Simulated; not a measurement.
Job for the program: R-CCSD(T)/aug-cc-pVDZ on H2O (SMILES O) with ghost functions, monomers drawn apart or pushed together.

Input:
```yaml
crystal:
  periodic: [false, false, false]
  atoms:
    - {symbol: O, position_ang: [0.04133241, 0.02045107, -0.11459284]}
    - {symbol: H, position_ang: [0.06208487, -0.06993120, 0.84396392]}
    - {symbol: H, position_ang: [-0.24688382, 0.92409894, -0.27728198]}
basis:
  gaussian:
    orbitals: aug-cc-pVDZ
    ghost_atoms:
      - {symbol: N, position_ang: [-0.03550123, -0.04246522, 4.11877078]}
      - {symbol: N, position_ang: [-0.05555296, -0.11552692, 5.20646441]}
magnetization: {spin_polarized: false}
correlation: {method: ccsd_t, electrons: outside_noble_gas}
scf: {lower_state_search: off}
```

Question: Predict the final total energy.

Answer: -76.2740 hartree (reference determinant -76.0411, T1 diagnostic 0.012).
